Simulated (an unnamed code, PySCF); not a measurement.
Dimer: C2H4 (SMILES C=C) (first 6 atoms) with C2H2 (SMILES C#C); geometry from B3LYP-D3(BJ)/def2-TZVP, rigid monomers moved along the line of their centres of mass till C2···H9 is 3.87 Å.
(charge 0, multiplicity 1):
```xyz
10

C     -0.7172    -0.1881    -0.1177
C      0.6038    -0.0871    -0.1616
H     -1.3570     0.6850    -0.1639
H     -1.2126    -1.1480    -0.0357
H      1.2435    -0.9603    -0.1174
H      1.0992     0.8726    -0.2454
C      0.1005     0.2441     4.7241
C      0.1430     0.3429     5.9167
H      0.0628     0.1567     3.6630
H      0.1808     0.4303     6.9750
```

Monomers are frozen at their geometry in the pair; levels with a basis set take the counterpoise correction. Rows marked so take none.

Cores are frozen in the correlated methods. CBS(a, b) extrapolates the correlation energy as X⁻³ and adds the Hartree–Fock energy of set b. Rows in 6-31G* carry no dispersion term and start afresh at each structure (6-31G* with six Cartesian d functions).

Run with the unnamed code (Gaussian orbitals); PySCF for 6-31G* rows, the dispersion terms. Values without a source in brackets are computed.

```json
[
 {"level": "HF/aug-cc-pVTZ", "interaction energy (kcal/mol)": "-0.51"},
 {"level": "BP86/6-31G* (no counterpoise)", "interaction energy (kcal/mol)": "-0.61"},
 {"level": "r2SCAN-D3(BJ)/def2-TZVPPD", "interaction energy (kcal/mol)": "-0.66"},
 {"level": "B3LYP/6-31G* (no counterpoise)", "interaction energy (kcal/mol)": "-0.76"},
 {"level": "B3LYP-D4/def2-TZVPPD", "interaction energy (kcal/mol)": "-0.62"},
 {"level": "M06-2X/6-31G* (no counterpoise)", "interaction energy (kcal/mol)": "-0.89"},
 {"level": "MP2/CBS(aug-cc-pVDZ, aug-cc-pVTZ)", "interaction energy (kcal/mol)": "___"},
 {"level": "SCS-MP2/aug-cc-pVDZ", "interaction energy (kcal/mol)": "-0.60"},
 {"level": "MP2/CBS(aug-cc-pVDZ, aug-cc-pVTZ) + ΔCCSD(T)/aug-cc-pVDZ", "interaction energy (kcal/mol)": "-0.66"}
]
```

### Question
Fill in the missing entries.

### Answer

- MP2/CBS(aug-cc-pVDZ, aug-cc-pVTZ), interaction energy (kcal/mol): -0.70

The unnamed code is a first-principles code.
